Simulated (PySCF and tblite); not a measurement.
Results of a calculation; reference values are marked as such.
System: C₃H₇N, numbered as in [CH3:1][C@@H:2]1[CH2:3][NH:4]1.

Geometries: PBE0-D3(BJ)/def2-SVP; energies: PBE0/pcSseg-2 + D3(BJ); zero-point and thermal terms from GFN2-xTB harmonic modes (soft modes blended into free rotors). Rate constants are transition-state-theory values, counting equivalent paths, without tunnelling. Programs: tblite and PySCF.

(1) Estimate the barrier and the room-temperature rate of the pyramidal inversion at N4.

Results:

(1) The electronic barrier is 16.2 kcal/mol and ΔG‡(298 K) 14.8 kcal/mol, over a C1 saddle with an imaginary mode of 942i cm⁻¹ (GFN2-xTB). With 1 equivalent path, k is 90 s⁻¹, a mean lifetime of the start of 11 ms against this motion. The end lies 0.4 kcal/mol below the start in free energy.
